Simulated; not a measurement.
Job for the program: R-BHLYP/def2-TZVPPD on C2H2 (SMILES C#C) with ghost functions. Files ending in .json are basis or fitting sets from the Basis Set Exchange.

Input:
```yaml
crystal:
  periodic: [false, false, false]
  atoms:
    - {symbol: C, position_ang: [0.05906047, 0.53007955, -0.26258428]}
    - {symbol: C, position_ang: [-0.10872583, -0.65430356, -0.22625497]}
    - {symbol: H, position_ang: [0.20757844, 1.58185548, -0.29305975]}
    - {symbol: H, position_ang: [-0.25793945, -1.70579050, -0.19013351]}
basis:
  gaussian:
    orbitals: def2-TZVPPD.json
    ghost_atoms:
      - {symbol: Ge, position_ang: [0.02115008, 0.04975725, 3.48998926]}
      - {symbol: H, position_ang: [-0.75481217, -1.18504388, 3.01090709]}
      - {symbol: H, position_ang: [0.00309437, 0.09187431, 5.02802200]}
      - {symbol: H, position_ang: [-0.64324535, 1.32065027, 2.94288110]}
      - {symbol: H, position_ang: [1.47419660, -0.02853892, 3.00341783]}
hamiltonian:
  xc: {name: BHLYP}
scf: {lower_state_search: off}
```

The log:

```
WARN dft: RAYON_NUM_THREADS=1 ignored (pool sized by the plan → 1); use --threads N
Functional definition: BHLYP
these checks for a lower state are left out or cut short: stability, starts, cluster_reference, orbital_swaps, neighbouring_geometries, increment
integrals: 0.13 GiB planned
1152 factors; their error is unknown
mean field: 1.12 GiB planned
mean field evaluation 1: about -2100.8834 eV, gradient 3.5e1 eV
mean field evaluation 2: about -2102.1866 eV, gradient 2.5e1 eV
mean field evaluation 4: about -2103.7253 eV, gradient 4.5e-2 eV
mean field evaluation 8: about -2103.7402 eV, gradient 2.8e-3 eV
mean field -2103.74021088 eV, -77.3110267836 hartree, gradient 3.7e-6 eV, S^2 0.000000; 0 other end points of the search recorded, 0 dependent functions left out
reference -2103.74035021 eV, -77.3110319038 hartree; 7, 7 occupied and 223, 223 virtual orbitals, 1152 factors
Total energy: -2103.74035021 eV, -77.3110319038 hartree
Checks for a lower state left out: stability, starts, cluster_reference, orbital_swaps, neighbouring_geometries, increment
```

Self-consistency was reached.

Cost: about 2.0 core-seconds (a rough figure).
